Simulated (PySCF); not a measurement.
Metal–ligand bonds in Hf(OCH3)3–Y. Gas-phase values, no solvent. One relaxed conformer stands for each flexible species; it need not be the lowest. Multiplicities are imposed; where one is given, others were not computed. Strings in code marks are SMILES.

Level of theory: PBE-D3(BJ)/def2-TZVP // r2SCAN-D4/def2-SVP (PySCF 2.14.0). 

```json
[
 {"species": "Y = Cl", "HOMO (eV)": "-6.45", "LUMO (eV)": "-0.70"},
 {"species": "Y = F ([Hf(OCH3)3(F)])", "HOMO (eV)": "-6.32", "LUMO (eV)": "-0.71"},
 {"species": "Y = OH", "HOMO (eV)": "-5.98", "LUMO (eV)": "[?]"},
 {"species": "free radical NH2", "HOMO (eV)": "–", "LUMO (eV)": "–"},
 {"species": "free radical OCH3 (`[O]C`)", "HOMO (eV)": "–", "LUMO (eV)": "–"}
]
```

**Question.** What belongs in the gaps?

**Answer.** 
- Y = OH, LUMO (eV): -0.54
